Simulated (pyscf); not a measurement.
PySCF, gas phase, ωB97X-D3(BJ)/def2-SVP geometries.

PBE/def2-TZVP puts the barrier of H₂N–Bi(F)–F (SMILES [NH2][Bi]([F])[F]) + HF (SMILES F) → F–Bi(F)–F (SMILES [F][Bi]([F])[F]) + NH₃ (SMILES N) (four-centre exchange; singlet surface; Bi–N, F–H broken, Bi–F, H–N formed) at -0.70 eV and the reaction energy at -0.76 eV, from the separated reactants. What do r²SCAN/def2-TZVP, PBE0-D3(BJ)/def2-TZVP, ωB97M-D3(BJ)/def2-TZVP give on the same structures?

r²SCAN: ΔE‡ = -0.69 eV, ΔE = -0.76 eV; PBE0-D3(BJ): ΔE‡ = -0.62 eV, ΔE = -0.65 eV; ωB97M-D3(BJ): ΔE‡ = -0.53 eV, ΔE = -0.70 eV. PBE's barrier matches one of them and lies within 0.17 eV of the others. Its reaction energy matches one of them and lies within 0.11 eV of the others. On the reactant side the descent ends in a bound adduct, 0.63 eV under the separated species and 0.04 eV under the saddle at ωB97X-D3(BJ)/def2-TZVP. On the product side the descent ends in an adduct with a Bi–N contact, 0.70 eV under the separated species and 0.76 eV under the saddle at ωB97X-D3(BJ)/def2-TZVP. At all four levels the saddle geometry lies under the separated reactants, which points to a path from their complex (located at ωB97X-D3(BJ) alone). All four values are single points on the ωB97X-D3(BJ)/def2-SVP saddle; each level's own saddle, if it has one, may lie elsewhere, and its height over the complex isn't given by these numbers. What is counted as broken (Bi–N) persists as a longer contact in the product adduct; parting that adduct is a step of its own. This is the saddle that the search found; another between the same sides may lie lower. Elements past Kr carry the def2 core potentials, without spin-orbit coupling.
